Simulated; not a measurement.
in.yaml

```yaml
crystal:
  periodic: [false, false, false]
  atoms:
    - {symbol: B, position_ang: [0.000000, 0.000000, 0.000000]}
    - {symbol: F, position_ang: [0.000000, 0.000000, 1.263100]}
basis:
  gaussian: {orbitals: 6-31G}
correlation: {method: fic_mrcisd_q, electrons: valence, active_space: {window: {electrons: 2, orbitals: 7}}}
```

```sh
$ dft run in.yaml --threads 1 --pin off --events-out ev --progress --plain --max-ram 2393MiB
```

(1) Roughly how long does this take on 1 thread of Arm Neoverse V2, shared host, and how much host memory?

```
201 factors; integrals over basis functions are off by at most 1.2e-4 eV
mean field evaluation 1: about -3374.9897 eV, gradient 1.9e1 eV
mean field evaluation 2: about -3374.9922 eV, gradient 1.9e1 eV
mean field evaluation 4: about -3375.7575 eV, gradient 9.4e-1 eV
mean field evaluation 8: about -3375.7620 eV, gradient 9.4e-4 eV
mean field -3375.76197003 eV, -124.0569642250 hartree, gradient 1.7e-6 eV, S^2 0.000000; 0 other end points of the search recorded, 0 dependent functions left out
reference -3375.76197003 eV, -124.0569642250 hartree; 7, 7 occupied and 11, 11 virtual orbitals, 201 factors
state -3376.70112957 eV, -124.0914777015 hartree
contracted CI cycle   1: correlation 0.00000000 eV, 0.0000000000 hartree, residual 2.12e1 eV
contracted CI cycle   2: correlation -3.65591006 eV, -0.1343522165 hartree, residual 2.97e0 eV
contracted CI cycle   3: correlation -3.78995441 eV, -0.1392782556 hartree, residual 1.15e0 eV
contracted CI cycle   4: correlation -3.80819809 eV, -0.1399486984 hartree, residual 2.71e-1 eV
contracted CI cycle   5: correlation -3.80936668 eV, -0.1399916435 hartree, residual 6.88e-2 eV
contracted CI cycle   6: correlation -3.80942550 eV, -0.1399938050 hartree, residual 1.53e-2 eV
contracted CI cycle   7: correlation -3.80942852 eV, -0.1399939161 hartree, residual 2.87e-3 eV
contracted CI cycle   8: correlation -3.80942864 eV, -0.1399939202 hartree, residual 6.66e-4 eV
contracted CI cycle   9: correlation -3.80942864 eV, -0.1399939205 hartree, residual 1.37e-4 eV
state -3376.70112957 eV, -124.0914777015 hartree; corrected -3380.67022063 eV, -124.2373391077 hartree
WARN: 2 active orbitals are nearly empty or full. The corrections depend on them more than the energy does, and are more stable in an active space without them
Total energy: -3380.67022063 eV, -124.2373391077 hartree
```

Results:

(1) 0.87 s wall and 0.13 GiB.
